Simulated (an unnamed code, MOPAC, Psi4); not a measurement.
Process, species as SMILES: ClCCl + C (CH4) -> 2 CCl (CH3Cl) [chloromethane]

Wanted: bond separation energy (enthalpy at 298 K), in kcal/mol. Conventions: no dispersion term unless named; PM7 with its own dispersion and hydrogen-bond terms; six Cartesian d functions in 6-31G* and its kin unless marked 5d; spin-orbit terms left out; non-relativistic. Ab initio and DFT rows: single points at B3LYP-D3(BJ) geometries (unnamed code), with unscaled harmonic terms from B3LYP/6-31G* at its own minima. Semi-empirical rows: MOPAC heats of formation at their own minima for 298 K.

| species | coefficient | E at wB97X-D/6-31G* (Psi4), Eh | E at wB97M-V/def2-TZVPD (unnamed code), Eh | H(298 K) - E, kcal/mol | heat of formation at PM7 (MOPAC), kcal/mol |
|---|---|---|---|---|---|
| ClCCl | -1 | -959.64961 | -959.68022 | 21.42 | -18.21 |
| C (CH4) | -1 | -40.50183 | -40.49098 | 30.76 | -14.40 |
| CCl (CH3Cl) | +2 | -500.07700 | -500.08564 | 26.40 | -16.54 |

Measured values: Active Thermochemical Tables 1.112 (ions: stationary electron), as tabulated in the package chemicals; they hold spin-orbit and core effects, anharmonicity.  Value to compare with, the measured value: 0.9 kcal/mol. 1 Eh = 627.5095 kcal/mol.

**Question.** Compute it at each level from the table, and compare with the measured value.

**Answer.** 
- wB97X-D/6-31G*: the sum of coefficient times E is -0.00256 Eh, or -1.61 kcal/mol; the thermal terms add 0.62. Result: -1.0 kcal/mol. Its error against the measured value is -1.9 kcal/mol.
- wB97M-V/def2-TZVPD: the sum of coefficient times E is -0.00008 Eh, or -0.05 kcal/mol; the thermal terms add 0.62. Result: 0.6 kcal/mol. Its error against the measured value is -0.3 kcal/mol.
- PM7: the sum of coefficient times heat of formation is -0.47 kcal/mol; it needs no thermal term. Its error against the measured value is -1.4 kcal/mol.
